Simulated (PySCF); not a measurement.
Members of the series N+XY, Y = H; each row names its spin state. All species are isolated molecules in the gas phase. One relaxed conformer stands for each flexible species; it need not be the lowest. Strings in code marks are SMILES.

Method: PBE0-D3(BJ)/def2-TZVP (PySCF 2.14.0). 

```csv
species,highest occupied spin orbital (eV)
"X = H, multiplicity 3 (`[NH2+]` (lower triplet))",(withheld)
"X = cyano, multiplicity 3 (`N#C[NH+]` (lower triplet))",-17.94
"X = boryl, multiplicity 1 (`B[NH+]` (lower singlet; relaxed to a rearranged structure, with the two hydrogens on B paired into an H2 unit bound to B))",–
"X = boryl, multiplicity 3 (`B[NH+]` (excited triplet))",-16.63
"X = ethynyl, multiplicity 3 (`C#C[NH+]` (lower triplet))",-15.38
"X = mercapto, multiplicity 1 (`[NH+]S` (lower singlet; H–N–S–H torsion 0°))",–
"X = mercapto, multiplicity 3 (`[NH+]S` (excited triplet; H–N–S–H torsion 101°))",-15.22
```

What belongs in the gaps?


- X = H, multiplicity 3 (`[NH2+]` (lower triplet)), highest occupied spin orbital (eV): -20.95
